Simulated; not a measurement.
Molecular dynamics of F$_{2}$H$_{2}$Si

Input file:

```yaml
crystal:
  periodic: [false, false, false]
  atoms:
    - { symbol: Si, position_ang: [0.011091, -0.018722, -0.014981] }
    - { symbol: F, position_ang: [-0.008509, 0.014891, 1.637324] }
    - { symbol: H, position_ang: [1.397745, -0.014375, -0.502376] }
    - { symbol: F, position_ang: [-0.774232, 1.341591, -0.529247] }
    - { symbol: H, position_ang: [-0.685895, -1.217385, -0.50262] }
basis:
  gaussian: { orbitals: STO-3G }
hamiltonian:
  xc: pbe
  dispersion: d4
md:
  timestep: 0.5
  n_steps: 100
  ensemble: nvt_langevin
  temperature: 200.0
  initial_velocities: maxwell_boltzmann
  seed: 230975
  friction: 0.005
```

Launched with:

```bash
$ dft run input.yaml --threads 1 --pin off --max-ram 2048MiB --backend cpu --events-out ev --progress --plain --runs-dir out
```

It starts from a relaxed structure.

Output, in part (one step line in 4, the closing report, with atoms numbered from 0):

```
md step     0: t =     0.00 fs  T =   160.0 K  F+E_penalty+E_count = -13164.30259375 eV  E_kin = 0.103408 eV  (21 SCF iters)
md step     4: t =     2.00 fs  T =   170.9 K  F+E_penalty+E_count = -13164.29152476 eV  E_kin = 0.110430 eV  (19 SCF iters)
md step     8: t =     4.00 fs  T =   132.0 K  F+E_penalty+E_count = -13164.26584427 eV  E_kin = 0.085300 eV  (19 SCF iters)
md step    12: t =     6.00 fs  T =    88.7 K  F+E_penalty+E_count = -13164.24607641 eV  E_kin = 0.057358 eV  (18 SCF iters)
md step    16: t =     8.00 fs  T =    78.1 K  F+E_penalty+E_count = -13164.23358422 eV  E_kin = 0.050487 eV  (18 SCF iters)
md step    20: t =    10.00 fs  T =    61.4 K  F+E_penalty+E_count = -13164.23182563 eV  E_kin = 0.039671 eV  (18 SCF iters)
md step    24: t =    12.00 fs  T =    94.7 K  F+E_penalty+E_count = -13164.24605751 eV  E_kin = 0.061172 eV  (18 SCF iters)
md step    28: t =    14.00 fs  T =   124.2 K  F+E_penalty+E_count = -13164.26287185 eV  E_kin = 0.080292 eV  (19 SCF iters)
md step    32: t =    16.00 fs  T =   134.6 K  F+E_penalty+E_count = -13164.26382121 eV  E_kin = 0.086976 eV  (18 SCF iters)
md step    36: t =    18.00 fs  T =   109.7 K  F+E_penalty+E_count = -13164.24549956 eV  E_kin = 0.070900 eV  (18 SCF iters)
md step    40: t =    20.00 fs  T =    76.3 K  F+E_penalty+E_count = -13164.23274529 eV  E_kin = 0.049339 eV  (18 SCF iters)
md step    44: t =    22.00 fs  T =    68.7 K  F+E_penalty+E_count = -13164.22900830 eV  E_kin = 0.044379 eV  (18 SCF iters)
md step    48: t =    24.00 fs  T =    54.6 K  F+E_penalty+E_count = -13164.21903497 eV  E_kin = 0.035295 eV  (19 SCF iters)
md step    52: t =    26.00 fs  T =    59.1 K  F+E_penalty+E_count = -13164.22030528 eV  E_kin = 0.038168 eV  (18 SCF iters)
md step    56: t =    28.00 fs  T =    97.9 K  F+E_penalty+E_count = -13164.24276477 eV  E_kin = 0.063272 eV  (18 SCF iters)
md step    60: t =    30.00 fs  T =   114.2 K  F+E_penalty+E_count = -13164.24838935 eV  E_kin = 0.073835 eV  (18 SCF iters)
md step    64: t =    32.00 fs  T =   106.4 K  F+E_penalty+E_count = -13164.23455723 eV  E_kin = 0.068744 eV  (18 SCF iters)
md step    68: t =    34.00 fs  T =   105.2 K  F+E_penalty+E_count = -13164.23835083 eV  E_kin = 0.067976 eV  (18 SCF iters)
md step    72: t =    36.00 fs  T =   118.2 K  F+E_penalty+E_count = -13164.24778417 eV  E_kin = 0.076416 eV  (18 SCF iters)
md step    76: t =    38.00 fs  T =   103.2 K  F+E_penalty+E_count = -13164.23554037 eV  E_kin = 0.066707 eV  (18 SCF iters)
md step    80: t =    40.00 fs  T =   101.8 K  F+E_penalty+E_count = -13164.22943939 eV  E_kin = 0.065812 eV  (19 SCF iters)
md step    84: t =    42.00 fs  T =   145.8 K  F+E_penalty+E_count = -13164.25324045 eV  E_kin = 0.094223 eV  (19 SCF iters)
md step    88: t =    44.00 fs  T =   165.8 K  F+E_penalty+E_count = -13164.26413761 eV  E_kin = 0.107144 eV  (19 SCF iters)
md step    92: t =    46.00 fs  T =   157.4 K  F+E_penalty+E_count = -13164.25605412 eV  E_kin = 0.101718 eV  (20 SCF iters)
md step    96: t =    48.00 fs  T =   166.9 K  F+E_penalty+E_count = -13164.25798634 eV  E_kin = 0.107846 eV  (19 SCF iters)
md step   100: t =    50.00 fs  T =   145.6 K  F+E_penalty+E_count = -13164.25386825 eV  E_kin = 0.094133 eV  (21 SCF iters)
Total energy: -13164.25388077 eV, -483.7774070665 hartree
Atom 0 at    -0.019527     0.001675    -0.027566 Å, force     0.834027    -1.639434     0.367416 eV/Å
Atom 1 at     0.017286     0.035356     1.613745 Å, force    -0.058095     0.211869     0.373209 eV/Å
Atom 2 at     1.361069    -0.206177    -0.504711 Å, force    -0.117205     0.154675    -0.104278 eV/Å
Atom 3 at    -0.651417     1.377556    -0.573380 Å, force    -0.539238     1.277949    -0.470209 eV/Å
Atom 4 at    -0.835961    -1.148812    -0.426238 Å, force    -0.119490    -0.005059    -0.166138 eV/Å
Dipole moment:     0.021451    -0.042857    -0.086589 e Å
```

All steps were run. The mean temperature of the second half is 40 % below the set value. A run of 0.05 ps of so small a system gives no equilibrium averages. Limits of this set-up: minimal basis.

The same pairs are bonded in the first frame and the last. Pairs count as bonded within 1.25 times the sum of covalent radii (0.12 Å more for H–H).

Last frame:

```xyz
5
Properties=species:S:1:pos:R:3
Si -0.019 0.002 -0.028
F 0.017 0.035 1.614
H 1.361 -0.206 -0.505
F -0.651 1.378 -0.573
H -0.836 -1.149 -0.426
```

The run took 41 s on 1 thread of Intel(R) Xeon(R) Platinum 8488C (Sapphire Rapids) (shared host), peak memory 0.09 GiB.
